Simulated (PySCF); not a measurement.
**isopropyl formate (C₄H₈O₂): a tour of settings**

Aim: see how isopropyl formate (C₄H₈O₂) (`CC(C)OC=O`) answers to the choice of functional, basis, grid and SCF options.

Programs: PySCF 2.14.0, with density-fitted response routines of our own. Each step states its level of theory. These are calculated values for one molecule, in the gas phase or a continuum, unless marked as measured. Atoms count from 0, in the outputs and in this text.

### 1 Starting geometry

14 atoms, charge 0, multiplicity 1; geometry from: GFN2-xTB.

Bonds of the start (Å): C0–C1 1.52, C1–C2 1.52, C1–O3 1.44, O3–C4 1.32, C4–O5 1.20, C0–H6 1.09, C0–H7 1.09, C0–H8 1.09, C1–H9 1.10, C2–H10 1.09, C2–H11 1.09, C2–H12 1.09, C4–H13 1.10.

### 2 Spin-spin couplings: PBE0/Sadlej pVTZ

The job: settings as JSON, then the geometry in Å.

```
{"job": {"kind": "j", "xc": "PBE0", "basis": "Sadlej pVTZ", "scf": {"aux": "def2-qzvpp-jkfit", "level_shift": 0.2}}, "charge": 0, "multiplicity": 1}
C     -1.056882    -0.879816     0.370092
C     -0.168029     0.274971    -0.077560
C     -0.345064     0.605945    -1.551650
O      1.218525    -0.083671     0.110061
C      1.732185     0.080523     1.309667
O      1.182315     0.504923     2.283589
H     -2.100599    -0.624016     0.211990
H     -0.903079    -1.081271     1.427526
H     -0.818314    -1.775344    -0.199286
H     -0.369251     1.156403     0.545114
H      0.321430     1.414651    -1.839110
H     -0.113293    -0.265986    -2.157590
H     -1.370760     0.908637    -1.740689
H      2.790137    -0.236422     1.285682
```

Method: PBE0/Sadlej pVTZ indirect spin-spin coupling, non-relativistic, gas phase.

The run is started by

```bash
$ OMP_NUM_THREADS=1 python probes_run.py task.json out
```

This one command runs all jobs of the session in turn.

The program printed:

```text
final grid: 110224 points
cycle   1  E = -307.2568070097  dE =  8.546e-01  |g| = 9.001e-01  |ddm| = 1.746e+01
cycle   2  E = -307.2056679011  dE =  5.114e-02  |g| = 1.127e+00  |ddm| = 2.821e+00
cycle   3  E = -307.4154247215  dE = -2.098e-01  |g| = 2.307e-01  |ddm| = 1.483e+00
cycle   4  E = -307.4251599950  dE = -9.735e-03  |g| = 6.485e-02  |ddm| = 4.809e-01
cycle   5  E = -307.4260327403  dE = -8.727e-04  |g| = 7.760e-03  |ddm| = 1.336e-01
cycle   6  E = -307.4260478720  dE = -1.513e-05  |g| = 5.726e-03  |ddm| = 4.996e-02
cycle   7  E = -307.4260536862  dE = -5.814e-06  |g| = 1.970e-03  |ddm| = 1.787e-02
cycle   8  E = -307.4260544492  dE = -7.630e-07  |g| = 3.406e-04  |ddm| = 7.447e-03
cycle   9  E = -307.4260544812  dE = -3.204e-08  |g| = 8.532e-05  |ddm| = 2.888e-03
cycle  10  E = -307.4260544844  dE = -3.113e-09  |g| = 1.986e-05  |ddm| = 8.126e-04
cycle  11  E = -307.4260544847  dE = -3.376e-10  |g| = 7.699e-06  |ddm| = 2.611e-04
level shift removed, Fock matrix diagonalised once more
converged SCF energy = -307.4260544847

Indirect spin-spin couplings (Hz)
  i      j    bonds     total        FC       PSO       DSO        SD
  0 C    1 C    1     33.525    34.094    -0.813     0.243         -
  0 C    2 C    2      0.868     1.064    -0.197     0.001         -
  0 C    3 O    2     -1.514    -1.701     0.201    -0.014         -
  0 C    4 C    3      0.213     0.229     0.000    -0.016         -
  0 C    6 H    1    113.523   111.941     0.847     0.735         -
  0 C    7 H    1    116.706   115.235     0.697     0.773         -
  0 C    8 H    1    114.589   113.041     0.773     0.774         -
  0 C    9 H    2     -1.571    -1.460    -0.038    -0.074         -
  0 C   10 H    3      8.442     8.627     0.270    -0.455         -
  0 C   11 H    3      3.007     3.026    -0.034     0.016         -
  0 C   12 H    3      0.953     0.962    -0.008    -0.001         -
  0 C   13 H    4     -0.387    -0.297     0.250    -0.341         -
  1 C    2 C    1     35.996    36.552    -0.792     0.237         -
  1 C    3 O    1     23.722    24.550    -0.663    -0.164         -
  1 C    4 C    2     -2.925    -2.659    -0.253    -0.013         -
  1 C    5 O    3     -1.610    -1.945     0.342    -0.007         -
  1 C    6 H    2     -0.321    -0.357     0.045    -0.009         -
  1 C    7 H    2     -5.944    -5.833    -0.116     0.004         -
  1 C    8 H    2     -6.767    -6.679    -0.076    -0.012         -
  1 C    9 H    1    131.976   131.181    -0.471     1.266         -
  1 C   10 H    2     -6.095    -5.980    -0.076    -0.039         -
  1 C   11 H    2     -7.047    -6.945    -0.077    -0.025         -
  1 C   12 H    2      0.425     0.393     0.051    -0.019         -
  1 C   13 H    3      4.597     4.850     0.323    -0.576         -
  2 C    3 O    2     -8.938    -9.050     0.135    -0.022         -
  2 C    4 C    3      3.367     3.363     0.087    -0.083         -
  2 C    6 H    3      0.993     0.996    -0.003     0.000         -
  2 C    7 H    3      8.584     8.762     0.269    -0.447         -
  2 C    8 H    3      2.956     2.976    -0.024     0.004         -
  2 C    9 H    2     -1.454    -1.305    -0.037    -0.112         -
  2 C   10 H    1    114.910   113.388     0.797     0.725         -
  2 C   11 H    1    114.420   112.903     0.766     0.751         -
  2 C   12 H    1    113.935   112.364     0.856     0.714         -
  3 O    4 C    1     38.870    32.070     6.965    -0.165         -
  3 O    6 H    3     -5.247    -5.425    -0.057     0.235         -
  3 O    7 H    3     -0.650    -0.630     0.000    -0.020         -
  3 O    8 H    3     -1.095    -0.999    -0.031    -0.065         -
  3 O    9 H    2     -1.002    -0.572    -0.447     0.018         -
  3 O   10 H    3     -1.556    -1.461    -0.013    -0.082         -
  3 O   11 H    3     -1.115    -0.990    -0.041    -0.084         -
  3 O   12 H    3    -10.345   -10.467    -0.102     0.224         -
  3 O   13 H    2    -37.830   -38.676     0.762     0.084         -
  4 C    5 O    1     32.664    20.120    12.641    -0.097         -
  4 C    6 H    4     -0.436    -0.283     0.204    -0.357         -
  4 C    8 H    4     -0.163    -0.116     0.116    -0.163         -
  4 C    9 H    3      3.074     3.390    -0.427     0.111         -
  4 C   10 H    4     -0.254    -0.196     0.123    -0.182         -
  4 C   11 H    4     -0.449    -0.349     0.222    -0.322         -
  4 C   12 H    4      0.694     0.821     0.248    -0.375         -
  4 C   13 H    1    204.473   204.071    -0.922     1.324         -
  5 O    7 H    5     -0.208    -0.124     0.089    -0.173         -
  5 O   13 H    2     -7.368    -9.229     1.462     0.399         -
  6 H    7 H    2    -14.260   -13.791     1.940    -2.410         -
  6 H    8 H    2    -13.282   -12.807     2.000    -2.475         -
  6 H    9 H    3      1.558     1.584     0.198    -0.223         -
  6 H   11 H    4     -0.364    -0.220     0.403    -0.547         -
  6 H   12 H    4      0.309    -0.011    -0.865     1.186         -
  6 H   13 H    5      0.407     0.859     1.210    -1.663         -
  7 H    8 H    2    -12.885   -12.431     1.863    -2.318         -
  7 H    9 H    3      3.523     3.519    -0.049     0.053         -
  7 H   10 H    4      2.301     2.787     1.345    -1.831         -
  7 H   11 H    4     -0.656    -0.227     1.127    -1.556         -
  7 H   12 H    4     -0.239     0.174     1.089    -1.502         -
  8 H    9 H    3      9.160    10.020     1.818    -2.677         -
  8 H   10 H    4     -0.714    -0.285     1.149    -1.578         -
  8 H   12 H    4     -0.348    -0.190     0.449    -0.608         -
  9 H   10 H    3      3.488     3.523     0.134    -0.170         -
  9 H   11 H    3     10.300    11.173     1.832    -2.705         -
  9 H   12 H    3      1.828     1.863     0.213    -0.248         -
  9 H   13 H    4     -1.759    -1.079     1.366    -2.045         -
 10 H   11 H    2    -13.022   -12.556     1.967    -2.432         -
 10 H   12 H    2    -13.878   -13.362     2.062    -2.578         -
 11 H   12 H    2    -13.207   -12.707     2.029    -2.529         -
 12 H   13 H    5      0.644     1.028     1.112    -1.496         -
```

Wall time 39 s (1 thread of Intel Xeon Platinum 8259CL at 2.50GHz, shared host); peak memory 0.83 GiB.

The basis is not made for couplings: without tight functions at the nuclei these values are rough.

A choice of the couplings up to four bonds, sorted by the number of bonds, with means over like pairs; isotopes 13C, 1H, 17O:

| pair | bonds | J (Hz) | Fermi contact (Hz) | dihedral (°) |
| --- | --- | --- | --- | --- |
| C4–H13 | 1 | 204.5 | 204.1 | – |
| C1–H9 | 1 | 132.0 | 131.2 | – |
| C0–H6 | 1 | 114.7 | 113.1 | – |
| O3–C4 | 1 | 38.9 | 32.1 | – |
| C0–C1 | 1 | 34.8 | 35.3 | – |
| C4–O5 | 1 | 32.7 | 20.1 | – |
| C1–O3 | 1 | 23.7 | 24.6 | – |
| O3–H13 | 2 | -37.8 | -38.7 | – |
| H6–H7 | 2 | -13.4 | -12.9 | – |
| O5–H13 | 2 | -7.4 | -9.2 | – |
| C0–O3 | 2 | -5.2 | -5.4 | – |
| C1–H6 | 2 | -4.3 | -4.2 | – |
| C1–C4 | 2 | -2.9 | -2.7 | – |
| C0–H9 | 2 | -1.5 | -1.4 | – |
| O3–H9 | 2 | -1.0 | -0.6 | – |
| H6–H9 | 3 | 5.0 | 5.3 | – |
| C1–H13 | 3 | 4.6 | 4.8 | -180 |
| C0–H10 | 3 | 4.2 | 4.2 | – |
| O3–H6 | 3 | -3.3 | -3.3 | – |
| C4–H9 | 3 | 3.1 | 3.4 | 36 |
| C0–C4 | 3 | 1.8 | 1.8 | – |
| C1–O5 | 3 | -1.6 | -1.9 | 0 |
| H9–H13 | 4 | -1.8 | -1.1 | – |

Means hide unlike values in this fixed geometry: C0–O3 from -8.9 to -1.5 Hz; C1–H6 from -7.0 to 0.4 Hz; H6–H9 from 1.6 to 10.3 Hz. They hold only if the pairs exchange fast.

The spin-dipole term was not solved, so all couplings lack that part.

The response was solved for the nuclei of C, H alone, so couplings that need other nuclei can be missing.

Quadrupole couplings from the field gradients of the same density:

| atom | isotope | eQq/h (MHz) | η |
| --- | --- | --- | --- |
| O5 | 17O | 9.342 | 0.12 |
| O3 | 17O | -8.910 | 0.33 |

### 3 NMR shieldings: PBE0/ANO-RCC-VDZP

Same as in step 2 but for these lines:

```diff
@@ -1,2 +1,2 @@
-{"job": {"kind": "j", "xc": "PBE0", "basis": "Sadlej pVTZ", "scf": {"aux": "def2-qzvpp-jkfit", "level_shift": 0.2}}, "charge": 0, "multiplicity": 1}
+{"job": {"kind": "nmr", "xc": "PBE0", "basis": "ANO-RCC-VDZP", "pop": false, "scf": {"guess": "random", "max_cycle": 64}}, "charge": 0, "multiplicity": 1}
 C     -1.056882    -0.879816     0.370092
```

With the program's defaults for keys left out, this is: GIAO PBE0/ANO-RCC-VDZP NMR shielding, non-relativistic, gas phase.

The program printed:

```text
start from random orthonormal orbitals
final grid: 110224 points
cycle   1  E = -251.6381918731  dE = -1.714e+02  |g| = 9.983e+00  |ddm| = 2.526e+02
cycle   2  E = -192.0497218265  dE =  5.959e+01  |g| = 1.096e+01  |ddm| = 2.752e+01
cycle   3  E = -280.8583914960  dE = -8.881e+01  |g| = 6.084e+00  |ddm| = 3.343e+01
cycle   4  E = -248.8036848131  dE =  3.205e+01  |g| = 1.138e+01  |ddm| = 2.550e+01
cycle   5  E = -291.7285922781  dE = -4.292e+01  |g| = 5.666e+00  |ddm| = 1.145e+01
cycle   6  E = -306.5083096843  dE = -1.478e+01  |g| = 2.016e+00  |ddm| = 1.400e+01
cycle   7  E = -297.9646572941  dE =  8.544e+00  |g| = 4.106e+00  |ddm| = 1.779e+01
cycle   8  E = -307.3478033291  dE = -9.383e+00  |g| = 6.436e-01  |ddm| = 1.765e+01
cycle   9  E = -307.3299656518  dE =  1.784e-02  |g| = 7.715e-01  |ddm| = 1.062e+00
cycle  10  E = -307.4397491652  dE = -1.098e-01  |g| = 1.329e-01  |ddm| = 5.167e-01
cycle  11  E = -307.4439668280  dE = -4.218e-03  |g| = 7.583e-02  |ddm| = 1.771e-01
cycle  12  E = -307.4453584620  dE = -1.392e-03  |g| = 2.186e-02  |ddm| = 1.081e-01
cycle  13  E = -307.4454751553  dE = -1.167e-04  |g| = 4.235e-03  |ddm| = 2.783e-02
cycle  14  E = -307.4454791543  dE = -3.999e-06  |g| = 1.539e-03  |ddm| = 5.292e-03
cycle  15  E = -307.4454796966  dE = -5.423e-07  |g| = 4.132e-04  |ddm| = 1.835e-03
cycle  16  E = -307.4454797366  dE = -3.993e-08  |g| = 1.206e-04  |ddm| = 4.982e-04
cycle  17  E = -307.4454797395  dE = -2.951e-09  |g| = 4.436e-05  |ddm| = 1.572e-04
cycle  18  E = -307.4454797399  dE = -3.444e-10  |g| = 1.463e-05  |ddm| = 4.035e-05
converged SCF energy = -307.4454797399

GIAO shielding tensors (ppm)
atom      isotropic    diamagn.    paramagn.     s11        s22        s33       span
  0 C      168.799     242.546     -73.747    150.567    164.274    191.555     40.989
  1 C      120.865     241.397    -120.532     82.760    120.680    159.154     76.394
  2 C      168.243     241.125     -72.882    151.563    162.412    190.756     39.194
  3 O       99.594     392.693    -293.099    -65.927    172.749    191.960    257.887
  4 C       30.809     245.017    -214.208    -66.401     73.879     84.949    151.350
  5 O      -72.320     401.707    -474.028   -358.174   -180.954    322.167    680.341
  6 H       30.799      30.671       0.128     26.859     28.516     37.023     10.163
  7 H       29.917      31.206      -1.289     25.017     29.493     35.242     10.225
  8 H       30.848      31.244      -0.396     27.835     28.965     35.744      7.909
  9 H       26.362      32.849      -6.488     23.636     26.851     28.598      4.962
 10 H       30.381      30.040       0.341     26.352     27.985     36.806     10.454
 11 H       30.498      30.636      -0.138     27.357     28.854     35.283      7.926
 12 H       30.702      30.025       0.677     26.702     28.659     36.744     10.042
 13 H       23.432      28.316      -4.884     19.312     23.209     27.775      8.463
```

It took 46 s on 1 thread of Intel Xeon Platinum 8259CL at 2.50GHz, shared host; peak memory 0.6 GiB.

Despite a poor start guess, the SCF converged in 18 cycles.

The references, computed at this level on geometries of the same kind, shield at (ppm): 1H TMS 31.76, 13C TMS 190.4, 17O H2O 334.4. Their shielding less the atom's gives the shift. The references are single molecules in the gas phase, so shifts against H2O, NH3, PH3, H3PO4 or CFCl3 are not on the usual liquid scales and can be off by tens of ppm. Atoms listed in one row are averaged.

| atoms | environment | σ (ppm) | δ (ppm) |
| --- | --- | --- | --- |
| C4 | ester carbonyl carbon | 30.8 | 159.6 |
| C1 | sp3 CH bonded to O | 120.9 | 69.5 |
| C0, C2 | methyl carbon | 168.5 | 21.9 |
| H13 | hydrogen on an ester carbonyl carbon | 23.43 | 8.33 |
| H9 | hydrogen on an sp3 CH bonded to O | 26.36 | 5.40 |
| H6, H7, H8, H10, H11, H12 | hydrogen on a methyl carbon | 30.52 | 1.24 |
| O5 | ester carbonyl oxygen | -72.3 | 406.8 |
| O3 | ester alkoxy oxygen | 99.6 | 234.8 |

The fields below are evaluated on a grid from the run's orbitals.

Frontier orbitals at PBE0/ANO-RCC-VDZP, with the share of their density that lies nearest to each atom:

| orbital | energy (eV) | lies on |
| --- | --- | --- |
| HOMO | -8.13 | O5 71 %; H13 11 %; O3 8 % |
| LUMO | 0.33 | C4 32 %; O5 20 %; O3 9 % |

ELF in a plane through or near 6 of the atoms.

Ten even steps from '0' (0.00) to '9' (1.00):
```
0000000000000000000000000000
0000000000000000000000000000
0000000000000000000000000000
0000000000167310121000000000
0000000001799842687300000000
0000000001899976999700000000
0000000000299833999600000000
0000012210036632765000000000
0000023552002798410000000000
0000023674113667311353100000
0000012453667417856887400000
0000024624777548533886300000
0000047764687215422552100000
0000146631365006998310000000
0000001100010009999500000000
0000000000000018999500000000
0000000000000003775100000000
0000000000000000000000000000
0000000000000000000000000000
0000000000000000000000000000
```
The map spans 10.8 Å across and 9.1 Å up, centred on the molecule. Atoms in the plane (x, y in Å): C0 (0.4, 1.4), C1 (0.2, -0.1), C2 (1.4, -0.9), C4 (-2.1, -0.5), H7 (-0.5, 1.9), H10 (1.3, -2.0).

On the surface of density 0.002 e/bohr³ the electrostatic potential runs from -1.63 V near O5 to 1.01 V near H13.

(Continued in part 2 of 2.)
